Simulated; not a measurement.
Reaction: C2H5Cl (SMILES C(C)Cl) → CH2Cl (SMILES [CH2]Cl, doublet) + CH3 (SMILES [CH3], doublet) (the C-C bond breaks)
Each species at its own B3LYP-D3(BJ)/def2-TZVP minimum.

Wanted: bond dissociation energy (electronic), in kcal/mol. UHF or UKS for unpaired electrons; spin-orbit terms are left out. CBS(X,Y): correlation extrapolated as X^-3, Hartree-Fock from the larger set. A bracket is a step between two methods taken in the basis named. Functionals run without relativity, which enters their misses. 'core' is core correlation in cc-pwCVTZ (1s frozen past Ne), 'X2C' scalar relativity in cc-pVTZ-DK, both at CCSD(T).

CCSD(T)/CBS(cc-pV(T+d)Z,cc-pV(Q+d)Z) + [CCSDT(Q) - CCSD(T)]/cc-pV(D+d)Z + core + X2C gives 96.3 kcal/mol.

**Question.** How far off this value is PBE/def2-TZVPD, in which direction, and which of these levels come nearer: r2SCAN/def2-TZVPD, wB97M-V/def2-TZVPD, CCSD(T)/CBS(cc-pV(T+d)Z,cc-pV(Q+d)Z) + core + X2C?

**Answer.** PBE gives 93.0 kcal/mol, 3.3 kcal/mol below it. Differences of the others: r2SCAN/def2-TZVPD -9.1; wB97M-V/def2-TZVPD 0.0; CCSD(T)/CBS(cc-pV(T+d)Z,cc-pV(Q+d)Z) + core + X2C 0.1 kcal/mol. Nearer than PBE: wB97M-V/def2-TZVPD, CCSD(T)/CBS(cc-pV(T+d)Z,cc-pV(Q+d)Z) + core + X2C.
